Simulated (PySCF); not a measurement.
Cost against size for one kind of job: GIAO PBE0/pcSseg-1 NMR shielding, non-relativistic, gas phase (PySCF 2.14.0, density-fitted response routines); work: shieldings, ring-centre shieldings, charges and field gradients. Hardware: an x86-64 server with one thread, shared host. Other jobs ran on the host; a repeat could differ by tens of per cent or more.

| species (SMILES) | atoms | electrons | basis functions | SCF cycles | wall time |
| --- | --- | --- | --- | --- | --- |
| CP1CC[C@@H]1[SiH3] | 17 | 64 | 171 | 14 | ? |
| Fc1cn2ccccc2n1 | 15 | 70 | 195 | 14 | ? |
| C=N/C=C1/C(=C)C=C1C#N | 16 | 68 | 200 | 14 | 26 s |
| c1ccc2nccnc2c1 | 16 | 68 | 200 | 13 | 39 s |
| N#C[C@@]12CC=C[C@]1(C#N)C2 | 16 | 68 | 200 | 15 | ? |
| c1cnc2ccncc2c1 | 16 | 68 | 200 | 14 | 39 s |
| CC#[N+][GaH2-][c]1ccccc1 | 20 | 96 | 244 | 13 | 83 s |

Question: Estimate the withheld figures.

Answer: `CP1CC[C@@H]1[SiH3]`: 19 s; `Fc1cn2ccccc2n1`: 23 s; `N#C[C@@]12CC=C[C@]1(C#N)C2`: 43 s.

Question: Which species took longest, and how many times the shortest run?

Answer: `CC#[N+][GaH2-][c]1ccccc1`, at 83 s: about 4.4 times the shortest (19 s).
